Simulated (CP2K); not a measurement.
# BLYP-D3(BJ)/DZVP-MOLOPT-SR-GTH (core potential) run of C3H7Cl (1-chloropropane)

What is the vertical singlet–triplet gap of C3H7Cl (1-chloropropane) at BLYP-D3(BJ)/DZVP-MOLOPT-SR-GTH (core potential)? 

Program for the calculation: CP2K 2026.2.

1 further run of the same task is left out (set aside as unsound or not needed).

## (1) The molecule

C3H7Cl: 11 atoms, total charge 0, spin state singlet. As SMILES, `CCCCl`. Geometry: relaxed at PBE0-D4/def2-TZVP. This is one conformer, not always the lowest.

Bond lengths: C1–C2 1.517 Å, C2–C3 1.511 Å, C3–Cl4 1.790 Å, C1–H5 1.091 Å, C1–H6 1.092 Å, C1–H7 1.094 Å, C2–H8 1.094 Å, C2–H9 1.097 Å, C3–H10 1.089 Å, C3–H11 1.091 Å. Some angles: C1–C2–C3 114.0°, C2–C3–Cl4 112.2°, C1–C2–H8 110.4°, C1–C2–H9 109.9°, C3–C2–H8 109.0°, C3–C2–H9 106.7°, C2–C1–H5 111.0°, C2–C1–H6 111.0°, C2–C1–H7 111.1°, C2–C3–H10 111.6°.

## (2) The energy at BLYP-D3(BJ)/DZVP-MOLOPT-SR-GTH (core potential)

job.inp

```
&FORCE_EVAL
  METHOD QS
  &DFT
    BASIS_SET_FILE_NAME BASIS_MOLOPT
    POTENTIAL_FILE_NAME GTH_POTENTIALS
    CHARGE 0
    MULTIPLICITY 1
    ! Quickstep
    &QS
      METHOD GPW
      EPS_DEFAULT 1.0E-10
    &END QS
    ! real-space grids
    &MGRID
      CUTOFF 400
      REL_CUTOFF 50
      NGRIDS 4
    &END MGRID
    ! isolated system
    &POISSON
      PERIODIC NONE
      POISSON_SOLVER MULTIPOLE
    &END POISSON
    ! SCF settings
    &SCF
      SCF_GUESS ATOMIC
      EPS_SCF 1.0E-06
      MAX_SCF 100
      ADDED_MOS 3
      &DIAGONALIZATION
        ALGORITHM STANDARD
      &END DIAGONALIZATION
      &MIXING
        METHOD PULAY_MIXING
        ALPHA 0.2
        NBUFFER 4
      &END MIXING
    &END SCF
    ! exchange and correlation
    &XC
      &XC_FUNCTIONAL BLYP
      &END XC_FUNCTIONAL
      &VDW_POTENTIAL
        POTENTIAL_TYPE PAIR_POTENTIAL
        &PAIR_POTENTIAL
          TYPE DFTD3(BJ)
          PARAMETER_FILE_NAME dftd3.dat
          REFERENCE_FUNCTIONAL BLYP
          R_CUTOFF 15
        &END PAIR_POTENTIAL
      &END VDW_POTENTIAL
    &END XC
    &PRINT
      &MOMENTS
        PERIODIC F
        REFERENCE COM
        MAX_MOMENT 1
      &END MOMENTS
      &MO ON
        ENERGIES T
        OCCUPATION_NUMBERS T
        NDIGITS 6
        &EACH
          QS_SCF 0
        &END EACH
        ADD_LAST NUMERIC
      &END MO
      &HIRSHFELD OFF
      &END HIRSHFELD
    &END PRINT
  &END DFT
  &SUBSYS
    ! box in angstrom
    &CELL
      ABC [angstrom] 10.3 10.4 10.5
      PERIODIC NONE
    &END CELL
    &COORD
      UNIT bohr
      C     -1.5333238     1.8972850     0.0805023
      C     -0.2575697    -0.4663844     1.0839469
      C      1.8390815    -1.4514986    -0.5867600
      Cl     0.6948523    -2.4938716    -3.5938811
      H     -2.4109126     1.5420165    -1.7517761
      H     -3.0008851     2.5498075     1.3751537
      H     -0.1710202     3.4330655    -0.1572252
      H     -1.6480302    -1.9687167     1.3730750
      H      0.5875159    -0.0803134     2.9366344
      H      2.7807320    -3.0749623     0.2583256
      H      3.2427700     0.0060471    -0.9790671
    &END COORD
    &TOPOLOGY
      &CENTER_COORDINATES
      &END CENTER_COORDINATES
    &END TOPOLOGY
    &KIND C
      BASIS_SET DZVP-MOLOPT-SR-GTH-q4
      POTENTIAL GTH-BLYP-q4
    &END KIND
    &KIND Cl
      BASIS_SET DZVP-MOLOPT-SR-GTH-q7
      POTENTIAL GTH-BLYP-q7
    &END KIND
    &KIND H
      BASIS_SET DZVP-MOLOPT-SR-GTH-q1
      POTENTIAL GTH-BLYP-q1
    &END KIND
  &END SUBSYS
&END FORCE_EVAL
&GLOBAL
  PROJECT_NAME job
  RUN_TYPE ENERGY
  PRINT_LEVEL MEDIUM
&END GLOBAL
```

On the command line:

```
$ OMP_NUM_THREADS=1 cp2k.psmp -i job.inp -o job.out
```

Standard output:

```text
CP2K| version string:                                       CP2K version 2026.2
[...]
 GLOBAL| Method name                                                        CP2K
[...]
 GLOBAL| Run type                                                         ENERGY
[...]
 DFT| Spin restricted Kohn-Sham (RKS) calculation                            RKS
 DFT| Multiplicity                                                             1
[...]
 DFT| Charge                                                                   0
[...]
 FUNCTIONAL| BECKE88:
 FUNCTIONAL| LYP:
[...]
 QS| Method:                                                                 GPW
[...]
 QS| Density cutoff [a.u.]:                                                200.0
[...]
 QS| Relative density cutoff [a.u.]:                                        25.0
[...]
                             - Atoms:                                         11
[...]
                             - Spherical basis functions:                     87
[...]
 Number of electrons:                                                         26
[...]
     1 NoMix/Diag. 0.20E+00    2.0     0.89862377       -35.0543919084 -3.51E+01
[...]
    19 Pulay/Diag. 0.20E+00    2.2     0.00000086       -36.1122968628  1.91E-06
  *** SCF run converged in    19 steps ***
[...]
  Overlap energy of the core charge distribution:               0.00000202741297
  Self energy of the core charge distribution:                -83.64005268266372
  Core Hamiltonian energy:                                     24.03584453109002
  Hartree energy:                                              34.10338338596473
  Exchange-correlation energy:                                -10.59475336062031
  Dispersion energy:                                           -0.01672076397623
  Total energy:                                               -36.11229686279255
[...]
                     Mulliken Population Analysis
 #  Atom  Element  Kind  Atomic population                           Net charge
       1     C        1          4.226317                             -0.226317
       2     C        1          4.098428                             -0.098428
       3     C        1          4.131724                             -0.131724
       4     Cl       2          7.079230                             -0.079230
       5     H        3          0.928979                              0.071021
       6     H        3          0.928227                              0.071773
       7     H        3          0.931039                              0.068961
       8     H        3          0.923075                              0.076925
       9     H        3          0.921018                              0.078982
      10     H        3          0.915027                              0.084973
      11     H        3          0.916936                              0.083064
 # Total charge                             26.000000                 -0.000000
[...]
  Dipole moment [Debye]
    X=  0.3662320E+00 Y=  0.6550931E+00 Z=  0.1738035E+01  Total=      1.8931561
 ENERGY| Total FORCE_EVAL ( QS ) energy [hartree]            -36.112296862792547
[...]
```

It took 50 s on 1 thread of Intel Xeon at 2.70GHz, shared host; peak memory 1.2 GiB.

## (3) The triplet, same level

job.inp

```
&GLOBAL
    PROJECT_NAME job
    RUN_TYPE ENERGY
    PRINT_LEVEL MEDIUM
&END GLOBAL

&FORCE_EVAL
    METHOD Quickstep
    &DFT
        BASIS_SET_FILE_NAME BASIS_MOLOPT
        POTENTIAL_FILE_NAME GTH_POTENTIALS
        MULTIPLICITY 3
        UNRESTRICTED_KOHN_SHAM T
        ! Quickstep
        &QS
            METHOD GPW
            EPS_DEFAULT 1.0E-10
        &END QS
        ! plane-wave cutoff in Ry
        &MGRID
            CUTOFF 400
            REL_CUTOFF 50
            NGRIDS 4
        &END MGRID
        ! cluster boundary conditions
        &POISSON
            PERIODIC NONE
            POISSON_SOLVER MULTIPOLE
        &END POISSON
        ! self-consistent field
        &SCF
            SCF_GUESS ATOMIC
            EPS_SCF 1.0E-06
            MAX_SCF 50
            &OT
                MINIMIZER DIIS
                PRECONDITIONER FULL_SINGLE_INVERSE
            &END OT
            &OUTER_SCF
                EPS_SCF 1.0E-06
                MAX_SCF 8
            &END OUTER_SCF
        &END SCF
        ! functional
        &XC
            &XC_FUNCTIONAL BLYP
            &END XC_FUNCTIONAL
            &VDW_POTENTIAL
                POTENTIAL_TYPE PAIR_POTENTIAL
                &PAIR_POTENTIAL
                    TYPE DFTD3(BJ)
                    PARAMETER_FILE_NAME dftd3.dat
                    REFERENCE_FUNCTIONAL BLYP
                    R_CUTOFF 15
                &END PAIR_POTENTIAL
            &END VDW_POTENTIAL
        &END XC
        &PRINT
            &MOMENTS
                PERIODIC F
                REFERENCE COM
                MAX_MOMENT 1
            &END MOMENTS
            &MO_CUBES
                NLUMO 5
                NHOMO -1
                WRITE_CUBE F
            &END MO_CUBES
            &HIRSHFELD OFF
            &END HIRSHFELD
        &END PRINT
    &END DFT
    ! atoms, cell and kinds
    &SUBSYS
        &CELL
            ABC 10.3 10.4 10.5
            PERIODIC NONE
        &END CELL
        &COORD
            C     -0.811400     1.004000     0.042600
            C     -0.136300    -0.246800     0.573600
            C      0.973200    -0.768100    -0.310500
            Cl     0.367700    -1.319700    -1.901800
            H     -1.275800     0.816000    -0.927000
            H     -1.588000     1.349300     0.727700
            H     -0.090500     1.816700    -0.083200
            H     -0.872100    -1.041800     0.726600
            H      0.310900    -0.042500     1.554000
            H      1.471500    -1.627200     0.136700
            H      1.716000     0.003200    -0.518100
        &END COORD
        &TOPOLOGY
            &CENTER_COORDINATES
            &END CENTER_COORDINATES
        &END TOPOLOGY
        &KIND C
            BASIS_SET DZVP-MOLOPT-SR-GTH-q4
            POTENTIAL GTH-BLYP-q4
        &END KIND
        &KIND Cl
            BASIS_SET DZVP-MOLOPT-SR-GTH-q7
            POTENTIAL GTH-BLYP-q7
        &END KIND
        &KIND H
            BASIS_SET DZVP-MOLOPT-SR-GTH-q1
            POTENTIAL GTH-BLYP-q1
        &END KIND
    &END SUBSYS
&END FORCE_EVAL
```

On the command line:

```
$ OMP_NUM_THREADS=1 cp2k.psmp job.inp > job.out
```

Standard output (excerpt; [...] marks lines left out):

```text
CP2K| version string:                                       CP2K version 2026.2
[...]
 GLOBAL| Method name                                                        CP2K
[...]
 GLOBAL| Run type                                                         ENERGY
[...]
 DFT| Spin unrestricted (spin-polarized) Kohn-Sham calculation               UKS
 DFT| Multiplicity                                                             3
[...]
 DFT| Charge                                                                   0
[...]
 FUNCTIONAL| BECKE88:
 FUNCTIONAL| LYP:
[...]
 QS| Method:                                                                 GPW
[...]
 QS| Density cutoff [a.u.]:                                                200.0
[...]
 QS| Relative density cutoff [a.u.]:                                        25.0
[...]
                             - Atoms:                                         11
[...]
                             - Spherical basis functions:                     87
[...]
 Number of electrons:                                                         14
[...]
     1 OT DIIS     0.80E-01    4.4     0.07547752       -32.7713733691 -3.28E+01
[...]
    35 OT DIIS     0.80E-01    4.1     0.00000072       -35.8691681282 -7.74E-09
  *** SCF run converged in    35 steps ***
[...]
  Overlap energy of the core charge distribution:               0.00000202741283
  Self energy of the core charge distribution:                -83.64005268266372
  Core Hamiltonian energy:                                     24.34082828736738
  Hartree energy:                                              34.06159777194118
  Exchange-correlation energy:                                -10.61482276835347
  Dispersion energy:                                           -0.01672076390597
  Total energy:                                               -35.86916812820177
[...]
                     Mulliken Population Analysis
 #  Atom  Element  Kind  Atomic population (alpha,beta) Net charge  Spin moment
       1     C        1         2.126522     2.105963    -0.232485     0.020559
       2     C        1         2.056893     2.057325    -0.114219    -0.000432
       3     C        1         2.440170     1.805256    -0.245426     0.634914
[...]
  Dipole moment [Debye]
    X=  0.2151736E+00 Y=  0.3049927E+00 Z=  0.7988158E+00  Total=      0.8817181
[...]
 HOMO - LUMO gap [eV] :    0.244429
 ENERGY| Total FORCE_EVAL ( QS ) energy [hartree]            -35.869168128201771
[...]
```

Run time: 6.3 min. Hardware: 1 thread of Intel Xeon at 2.70GHz, shared host; peak memory 1.1 GiB.

## (4) Summary of results

At BLYP-D3(BJ)/DZVP-MOLOPT-SR-GTH (core potential):

| quantity | value |
| --- | --- |
| singlet: total energy | -36.11230 Eh |
| singlet: dipole moment | 1.89 D |
| singlet: HOMO energy | -6.52 eV |
| singlet: LUMO energy | 0.32 eV |
| singlet: HOMO–LUMO gap | 6.85 eV |
| singlet: dispersion energy | -43.90 kJ/mol |
| triplet: total energy | -35.86917 Eh |
| triplet: dipole moment | 0.88 D |
| triplet: HOMO energy (highest over α and β) | -0.18 eV |
| triplet: dispersion energy | -43.90 kJ/mol |
| triplet: ⟨S²⟩ | 2.004 |
| vertical energy of the triplet above the singlet | 6.616 eV |

In words: At this shape the triplet lies 6.62 eV (638 kJ/mol) above the singlet.
